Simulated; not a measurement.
Born–Oppenheimer molecular dynamics of CH₆Si (8 atoms, charge 0, multiplicity 1). It starts at the highest image of a converged band. Of that band: Neighbouring images differ by up to 1.3 eV, so the band resolves the path poorly. A vibrational analysis at the climbing image gives one clearly imaginary mode, 1228i cm⁻¹: a first-order saddle point.

These are results of RKS PBE0-D4/def2-SVP, not measurements.

* ensemble: NVE (velocity Verlet)
* time step: 0.5 fs
* steps asked: 200
* starting velocities drawn for: 300 K
* seed: 3256

Frames 1 fs apart, positions in Å, forces in eV/Å.

Velocities at 40.0 fs (Å/ps):

```
Si 2.52 0.55 -1.13
C 3.71 0.31 -10.53
H -44.39 3.43 -48.10
H 0.70 -2.50 23.03
H -25.39 -12.65 -8.27
H 51.12 -16.37 64.67
H -51.22 15.01 59.96
H -45.17 -5.83 65.78
```

```xyz
8
Properties=species:S:1:pos:R:3:forces:R:3 time_fs=40.0 energy_less_start_eV=-1.194 T=1840
Si 0.395 0.003 -0.226 -4.39 0.51 -3.94
C 0.785 0.008 1.459 2.94 1.27 1.89
H 0.074 -0.456 2.101 -0.82 -0.53 0.59
H 1.727 -0.567 1.428 0.11 -0.04 0.92
H 1.019 1.057 1.798 -0.12 -0.92 -0.09
H 0.867 -0.063 -1.548 3.02 -0.41 -1.27
H -0.381 1.124 -0.841 -0.36 0.88 0.95
H -0.625 -0.950 -0.760 -0.37 -0.77 0.95
8
Properties=species:S:1:pos:R:3:forces:R:3 time_fs=41.0 energy_less_start_eV=-1.500 T=2234
Si 0.396 0.004 -0.228 -5.11 0.59 -3.39
C 0.790 0.009 1.450 2.29 0.47 2.34
H 0.026 -0.455 2.055 -0.34 -0.29 0.32
H 1.728 -0.569 1.455 0.06 -0.06 0.87
H 0.993 1.041 1.789 0.06 -0.32 0.14
H 0.932 -0.081 -1.491 3.04 -0.40 -1.91
H -0.433 1.143 -0.776 0.00 0.56 0.83
H -0.672 -0.960 -0.690 -0.01 -0.55 0.81
8
Properties=species:S:1:pos:R:3:forces:R:3 time_fs=42.0 energy_less_start_eV=-1.828 T=2656
Si 0.396 0.004 -0.231 -5.47 0.60 -3.44
C 0.797 0.010 1.442 1.42 -0.61 2.71
H -0.025 -0.457 2.013 0.36 0.05 -0.02
H 1.730 -0.572 1.491 -0.01 -0.06 0.80
H 0.968 1.021 1.782 0.24 0.47 0.43
H 1.027 -0.103 -1.451 2.65 -0.34 -1.74
H -0.486 1.167 -0.704 0.41 0.19 0.66
H -0.718 -0.974 -0.612 0.42 -0.30 0.61
8
Properties=species:S:1:pos:R:3:forces:R:3 time_fs=43.0 energy_less_start_eV=-2.102 T=3007
Si 0.394 0.005 -0.235 -5.23 0.50 -3.94
C 0.805 0.010 1.436 0.64 -1.54 2.88
H -0.072 -0.458 1.970 0.99 0.33 -0.23
H 1.732 -0.576 1.534 -0.12 -0.04 0.69
H 0.945 1.006 1.779 0.36 1.14 0.68
H 1.146 -0.129 -1.427 1.75 -0.18 -0.86
H -0.535 1.193 -0.625 0.79 -0.15 0.43
H -0.761 -0.992 -0.528 0.82 -0.05 0.34
8
Properties=species:S:1:pos:R:3:forces:R:3 time_fs=44.0 energy_less_start_eV=-2.237 T=3180
Si 0.391 0.007 -0.241 -4.47 0.30 -4.35
C 0.813 0.010 1.433 0.14 -1.86 2.93
H -0.111 -0.456 1.925 1.42 0.48 -0.24
H 1.732 -0.581 1.584 -0.24 0.00 0.56
H 0.925 1.002 1.782 0.39 1.33 0.76
H 1.282 -0.156 -1.412 0.54 0.02 0.16
H -0.576 1.218 -0.543 1.08 -0.43 0.17
H -0.796 -1.009 -0.441 1.14 0.15 0.02
8
Properties=species:S:1:pos:R:3:forces:R:3 time_fs=45.0 energy_less_start_eV=-2.206 T=3140
Si 0.386 0.008 -0.248 -3.49 0.09 -4.27
C 0.822 0.008 1.432 -0.06 -1.45 2.94
H -0.136 -0.450 1.878 1.56 0.50 -0.08
H 1.731 -0.585 1.639 -0.34 0.04 0.40
H 0.909 1.010 1.793 0.35 0.92 0.60
H 1.424 -0.182 -1.395 -0.63 0.23 0.87
H -0.607 1.238 -0.458 1.27 -0.62 -0.12
H -0.820 -1.026 -0.354 1.34 0.30 -0.32
8
Properties=species:S:1:pos:R:3:forces:R:3 time_fs=46.0 energy_less_start_eV=-2.036 T=2923
Si 0.379 0.009 -0.256 -2.50 -0.09 -3.69
C 0.830 0.004 1.433 -0.03 -0.56 2.87
H -0.145 -0.439 1.831 1.41 0.38 0.21
H 1.726 -0.589 1.699 -0.42 0.07 0.22
H 0.897 1.027 1.809 0.30 0.16 0.29
H 1.559 -0.207 -1.370 -1.53 0.38 1.17
H -0.625 1.253 -0.375 1.35 -0.71 -0.41
H -0.831 -1.040 -0.270 1.41 0.37 -0.66
8
Properties=species:S:1:pos:R:3:forces:R:3 time_fs=47.0 energy_less_start_eV=-1.779 T=2592
Si 0.372 0.011 -0.266 -1.57 -0.24 -2.78
C 0.838 0.001 1.437 0.21 0.44 2.66
H -0.142 -0.424 1.785 0.96 0.15 0.59
H 1.716 -0.592 1.760 -0.45 0.09 0.04
H 0.887 1.045 1.828 0.28 -0.58 -0.02
H 1.680 -0.228 -1.335 -2.14 0.48 1.16
H -0.631 1.261 -0.296 1.32 -0.72 -0.68
H -0.829 -1.050 -0.192 1.37 0.37 -0.97
8
Properties=species:S:1:pos:R:3:forces:R:3 time_fs=48.0 energy_less_start_eV=-1.489 T=2219
Si 0.364 0.012 -0.277 -0.68 -0.36 -1.75
C 0.847 -0.002 1.442 0.59 1.28 2.30
H -0.130 -0.408 1.745 0.29 -0.14 0.99
H 1.703 -0.594 1.821 -0.43 0.07 -0.13
H 0.880 1.058 1.847 0.29 -1.06 -0.25
H 1.781 -0.245 -1.288 -2.51 0.54 1.00
H -0.625 1.262 -0.224 1.21 -0.65 -0.92
H -0.813 -1.057 -0.124 1.25 0.32 -1.24
8
Properties=species:S:1:pos:R:3:forces:R:3 time_fs=49.0 energy_less_start_eV=-1.220 T=1875
Si 0.356 0.013 -0.288 0.20 -0.49 -0.73
C 0.856 -0.005 1.450 0.94 1.81 1.86
H -0.115 -0.393 1.715 -0.43 -0.42 1.32
H 1.686 -0.596 1.882 -0.35 0.03 -0.29
H 0.876 1.060 1.863 0.31 -1.22 -0.36
H 1.857 -0.256 -1.231 -2.74 0.57 0.76
H -0.606 1.257 -0.160 1.03 -0.49 -1.12
H -0.786 -1.060 -0.067 1.04 0.21 -1.45
8
Properties=species:S:1:pos:R:3:forces:R:3 time_fs=50.0 energy_less_start_eV=-1.022 T=1619
Si 0.348 0.014 -0.299 1.10 -0.62 0.17
C 0.866 -0.005 1.459 0.99 1.90 1.43
H -0.104 -0.382 1.697 -0.90 -0.57 1.51
H 1.665 -0.597 1.939 -0.22 -0.04 -0.42
H 0.875 1.052 1.876 0.33 -1.04 -0.33
H 1.908 -0.262 -1.168 -2.85 0.58 0.50
H -0.578 1.247 -0.107 0.78 -0.25 -1.26
H -0.749 -1.062 -0.024 0.77 0.04 -1.59
8
Properties=species:S:1:pos:R:3:forces:R:3 time_fs=51.0 energy_less_start_eV=-0.915 T=1481
Si 0.341 0.015 -0.311 1.99 -0.76 0.91
C 0.876 -0.005 1.469 0.54 1.46 1.05
H -0.101 -0.377 1.693 -0.87 -0.51 1.50
H 1.642 -0.599 1.993 -0.06 -0.13 -0.52
H 0.877 1.033 1.886 0.35 -0.53 -0.18
H 1.931 -0.262 -1.099 -2.88 0.59 0.22
H -0.542 1.235 -0.066 0.48 0.06 -1.33
H -0.705 -1.063 0.003 0.44 -0.19 -1.66
```

Of the whole run (100 fs, mean temperature of the second half 1963 K): The conserved energy stayed within 0.68 meV per atom of its start (net change 0.041 meV per atom), so the integration is sound. The system heated up, since it started high on the potential surface and ran downhill. A run of 0.1 ps of so small a system gives no equilibrium averages. The orbitals stay closed-shell, which can raise the energy where a bond breaks towards radicals; this wasn't checked here.

Time of the run: 4.6 min on 1 thread of Arm Neoverse V1, on a shared host, peak memory 0.11 GiB.
